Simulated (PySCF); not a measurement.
Work out the structure from these simulated measurements.

Formula: C3H6S2.

| Item | Value |
| --- | --- |
| Polarisability | 74.4 au [PBE0/def2-SVPD] |
| 1H NMR | chemical shifts (computed TMS as zero) by class: 4.15 (2 H), 3.22 (4 H) ppm [GIAO PBE/pcSseg-2] |
| 13C NMR | chemical shifts (computed TMS as zero) by class: 47.9 (2 C), 45.1 (1 C) ppm [GIAO PBE/pcSseg-2] |
| UV, first state | lowest singlet excitation: 4.78 eV (260 nm, f = 0.002) [TDDFT PBE0/def2-SVPD] |
| Triplet | lowest triplet excitation (Tamm–Dancoff): 4.36 eV [TDA PBE0/def2-SVPD] |
| Rotational structure | rotational constants A, B, C: 5.344, 3.014, 2.072 GHz [PBE0-D3(BJ)/def2-SVP] |
| Dipole | 1.13 D [PBE0/def2-SVPD] |
| Valence photoelectron | vertical ionisation energy: 8.50 eV [ΔSCF PBE0/def2-SVPD] |

Electronic properties: PySCF, gas phase, density fitting. Levels stand in brackets. One conformer (not necessarily the lowest) at the PBE0-D3(BJ)/def2-SVP geometry, without solvent, vibrations or thermal averaging. Each NMR value is the plain mean over a class of atoms that symmetry, rotation or inversion makes alike.

Task: Propose a structure and show how it fits.

Result: Numbering: `[CH2:1]1[CH2:2][S:3][CH2:4][S:5]1`. Its formula, C3H6S2, gives 1 degree of unsaturation: 1 ring and 0 π bonds in the structure found. 3 carbons fall into 2 classes; from least to most shielded: ring sp3 carbon bound to sulfur [C1/C2] (47.9 ppm, 2 C), ring sp3 carbon bound to sulfur [C4] (45.1 ppm). Hydrogen classes from least to most shielded: 2 H on an sp3 carbon bound to sulfur, C4 (4.15 ppm), 4 H on 2 like atoms (sp3 carbon bound to sulfur), C1/C2 (3.22 ppm). The first electron is taken from the HOMO, whose largest Löwdin shares are 0.39 on a sulfide sulfur, 0.30 on a sulfide sulfur, 0.10 on an sp3 carbon bound to sulfur and 0.06 on an sp3 carbon bound to sulfur. By its constants the optimised geometry is an asymmetric top. Structure: `C1CSCS1` (1,3-dithiolane). Computed isomers that give other values at the same levels: `CC(=S)CS` (smallest rotational constant: 1.520 GHz; this holds for the one conformer computed). The assignments are read from this structure; whether some other isomer fits the data as well wasn't checked.

Wall-clock times with 11 atoms in the input: PBE0-D3(BJ)/def2-SVP geometry optimisation (2 runs), 17 to 27 s each; PBE/pcSseg-2 NMR shielding, 37 s; TDDFT PBE0/def2-SVPD, 42 s. They ran on one thread of Arm Neoverse V2 (where recorded). Each time covers all that its run computed. Some hosts were shared with other jobs.
